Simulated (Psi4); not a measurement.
**HF/3-21G run of LiH (SMILES [LiH])**

Aim: the energy change on altering one bond length of LiH at HF/3-21G, from 2 runs. 

The results are computed with Psi4 1.11.

## (1) The structure to begin with

The species is LiH (2 atoms), meant as a singlet with charge 0. SMILES: `[LiH]`. Geometry: the measured bond length.

Bond lengths: Li1–H2 1.596 Å.

## (2) Energy and forces at HF/3-21G

Input file job.py:

```python
import psi4

psi4.set_memory('1600 MB')
psi4.set_num_threads(1)
psi4.set_output_file('hli.out', False)

mol = psi4.geometry("""
Li     0.00000000     0.00000000     0.00000000
H      0.00000000     0.00000000     3.01543598
units au
symmetry c1
no_reorient
no_com
""")

psi4.set_options({
    'basis': '3-21G',
    'puream': True,
    'e_convergence': 1e-09,
    'd_convergence': 1e-08,
    'scf_type': 'pk',
})

E, wfn = psi4.gradient("scf", molecule=mol, return_wfn=True)
print('gradient / Eh bohr^-1')
print(E.np.round(6))
print(f'energy = {wfn.energy():.10f} Eh')
for k, v in sorted(psi4.core.scalar_variables().items()):
    print(f'{k:45s} {v:18.10f}')
```

Launch:

```bash
$ python job.py
```

hli.out (excerpt; [...] marks lines left out):

```text
[...]
  Running in c1 symmetry.
[...]
  Nuclear repulsion =    0.994881012197778
[...]
  Multiplicity = 1
[...]
  Nalpha       = 2
  Nbeta        = 2
[...]
    Number of basis functions: 11
[...]
   @RHF iter   1:    -7.91279939795301   -2.74879e-01   9.29757e-03 ADIIS/DIIS
[...]
   @RHF iter   8:    -7.92959461503662   -3.77653e-12   5.65130e-09 DIIS
[...]
    Orbital Energies [Eh]
    ---------------------
    Doubly Occupied:
       1A     -2.425101     2A     -0.298920
    Virtual:
       3A      0.003353     4A      0.049544     5A      0.049544
       6A      0.129627     7A      0.185937     8A      0.221302
       9A      0.221302    10A      0.370063    11A      1.444793
    Final Occupation by Irrep:
              A
    DOCC [     2 ]
    NA   [     2 ]
[...]
  @RHF Final Energy:    -7.92959461503662
   => Energetics <=
    Nuclear Repulsion Energy =              0.9948810121977785
    One-Electron Energy =                 -12.4009091951724333
    Two-Electron Energy =                   3.4764335679380336
    Total Energy =                         -7.9295946150366214
[...]
 Multipole Moments:
 ------------------------------------------------------------------------------------
     Multipole            Electronic (a.u.)      Nuclear  (a.u.)        Total (a.u.)
 ------------------------------------------------------------------------------------
 L = 1.  Multiply by 2.5417464519 to convert [e a0] to [Debye]
 Dipole X            :         -0.0000000            0.0000000           -0.0000000
 Dipole Y            :          0.0000000            0.0000000            0.0000000
 Dipole Z            :         -5.3343300            3.0154360           -2.3188940
 Magnitude           :                                                    2.3188940
[...]
  -Total Gradient:
     Atom            X                  Y                   Z
    ------   -----------------  -----------------  -----------------
       1       -0.000000000000    -0.000000000000     0.006073899099
       2        0.000000000000     0.000000000000    -0.006073899099
[...]
```

The script printed:

```text
gradient / Eh bohr^-1
[[-0.       -0.        0.006074]
 [ 0.        0.       -0.006074]]
energy = -7.9295946150 Eh
CURRENT ENERGY                                     -7.9295946150
CURRENT REFERENCE ENERGY                           -7.9295946150
DD SOLVATION ENERGY                                 0.0000000000
HF KINETIC ENERGY                                   7.9258836732
HF POTENTIAL ENERGY                               -15.8554782882
HF TOTAL ENERGY                                    -7.9295946150
HF VIRIAL RATIO                                     2.0004682054
NUCLEAR REPULSION ENERGY                            0.9948810122
ONE-ELECTRON ENERGY                               -12.4009091952
PCM POLARIZATION ENERGY                             0.0000000000
PE ENERGY                                           0.0000000000
SCF ITERATION ENERGY                               -7.9295946150
SCF ITERATIONS                                      8.0000000000
SCF TOTAL ENERGY                                   -7.9295946150
TWO-ELECTRON ENERGY                                 3.4764335679
```

It took 1.2 s on 1 thread of Intel Xeon 6975P-C (Granite Rapids), shared host; peak memory 0.18 GiB.

## (3) The distorted shape, same level

Input file job.dat:

```
memory 1600 MB

molecule {
  0 1
  Li
  H 1 2.8723
  symmetry c1
}

set globals {
  puream        true
  e_convergence 1e-09
  d_convergence 1e-08
  scf_type      pk
}

energy_value, wavefunction = gradient('scf/3-21G', return_wfn=True)
oeprop(wavefunction, 'MULLIKEN_CHARGES', 'WIBERG_LOWDIN_INDICES', 'DIPOLE', title='SCF')
```

Launch:

```bash
$ psi4 -i job.dat -o job.out -n 1
```

job.out:

```text
[...]
  Running in c1 symmetry.
[...]
  Nuclear repulsion =    0.552703976607597
[...]
  Multiplicity = 1
[...]
  Nalpha       = 2
  Nbeta        = 2
[...]
    Number of basis functions: 11
[...]
   @RHF iter   1:    -7.82900105634233   -2.15045e-01   1.01575e-02 ADIIS/DIIS
[...]
   @RHF iter   9:    -7.86513818411371   -1.99840e-13   1.27278e-09 DIIS
[...]
    Orbital Energies [Eh]
    ---------------------
    Doubly Occupied:
       1A     -2.520132     2A     -0.235701
    Virtual:
       3A     -0.024943     4A      0.031974     5A      0.031974
       6A      0.121288     7A      0.165601     8A      0.183758
       9A      0.183758    10A      0.208911    11A      1.371455
    Final Occupation by Irrep:
              A
    DOCC [     2 ]
    NA   [     2 ]
[...]
  @RHF Final Energy:    -7.86513818411371
   => Energetics <=
    Nuclear Repulsion Energy =              0.5527039766075966
    One-Electron Energy =                 -11.3240173411741356
    Two-Electron Energy =                   2.9061751804528280
    Total Energy =                         -7.8651381841137118
[...]
  -Total Gradient:
     Atom            X                  Y                   Z
    ------   -----------------  -----------------  -----------------
       1        0.000000000000     0.000000000000    -0.032497797048
       2       -0.000000000000    -0.000000000000     0.032497797048
[...]
 Multipole Moments:
 ------------------------------------------------------------------------------------
     Multipole            Electronic (a.u.)      Nuclear  (a.u.)        Total (a.u.)
 ------------------------------------------------------------------------------------
 L = 1.  Multiply by 2.5417464519 to convert [e a0] to [Debye]
 Dipole X            :         -0.0000000            0.0000000           -0.0000000
 Dipole Y            :         -0.0000000            0.0000000           -0.0000000
 Dipole Z            :         -6.1868971            2.7008162           -3.4860809
 Magnitude           :                                                    3.4860809
[...]
  Mulliken Charges: (a.u.)
   Center  Symbol    Alpha    Beta     Spin     Total
       1    LI     1.39130  1.39130  0.00000  0.21740
       2     H     0.60870  0.60870  0.00000 -0.21740
   Total alpha =  2.00000, Total beta =  2.00000, Total charge =  0.00000
  Wiberg Bond Indices using Orthogonal Lowdin Orbitals:
[...]
```

Wall time 1.2 s (1 thread of Intel Xeon 6975P-C (Granite Rapids), shared host); peak memory 0.18 GiB.

## (4) What came out

At HF/3-21G:

| quantity | value |
| --- | --- |
| first shape: total energy | -7.92959 Eh |
| first shape: dipole moment | 5.89 D |
| first shape: HOMO energy | -8.13 eV |
| first shape: LUMO energy | 0.09 eV |
| first shape: HOMO–LUMO gap | 8.23 eV |
| first shape: largest force on an atom | 0.312 eV/Å |
| distorted shape: total energy | -7.86514 Eh |
| distorted shape: dipole moment | 8.86 D |
| distorted shape: HOMO energy | -6.41 eV |
| distorted shape: LUMO energy | -0.68 eV |
| distorted shape: HOMO–LUMO gap | 5.74 eV |
| distorted shape: largest force on an atom | 1.671 eV/Å |
| energy change with the Li1–H2 bond stretched from 1.596 to 2.872 Å | 1.754 eV |

**Reading.** One bond (distorted shape) is far stretched, which a spin-restricted single reference describes badly; a broken-symmetry solution may lie lower. With the Li1–H2 bond stretched from 1.596 to 2.872 Å the energy rises by 1.75 eV (169 kJ/mol). The first shape isn't relaxed at this level, so the change isn't measured from a minimum. A restricted reference can't describe the breaking bond well at this length. The largest force (first shape) is 0.31 eV/Å: the shape isn't a stationary point for this species at this level.
